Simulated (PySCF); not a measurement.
Cost against size for one kind of job: GIAO PBE0/pcSseg-1 NMR shielding, non-relativistic, gas phase in PySCF 2.14.0, density-fitted response routines; work: shieldings, charges and field gradients. Hardware: x86-64 server, one thread, shared host. Times come from a shared host and carry two figures at best.

```csv
species (SMILES),atoms,electrons,basis functions,SCF cycles,wall time
P=S,3,32,53,12,3.5 s
[F][GeH2][PH2],7,60,102,11,9.3 s
CCCCCl,14,50,137,12,8.8 s
C#CS(F)(F)(F)(F)F,9,74,148,13,13 s
CC(=O)/P=C(\C)F,13,62,156,15,16 s
CO[C@H](C)CCF,18,58,174,14,38 s
CC[SiH2][AsH][SiH3],16,84,178,11,48 s
C=C/C(C)=C(/C)C#N,17,58,181,15,?
C=C[P@@H+](C)CC(F)(F)F,18,80,205,13,64 s
C=C(CC)/C(C)=C\C(F)F,22,78,230,14,?
```

Q: Estimate the withheld figures.

A: `C=C/C(C)=C(/C)C#N`: 19 s; `C=C(CC)/C(C)=C\C(F)F`: 56 s.

Q: With all rows, how does the wall time grow with the number of basis functions N?

A: A straight line through log(time) against log(N) has slope 2.0 between N = 53 and 230, and the rows scatter about it by a factor of about 1.6 (standard error of the fit). This is a fit to these rows, whose iteration counts differ, not the method's formal scaling.
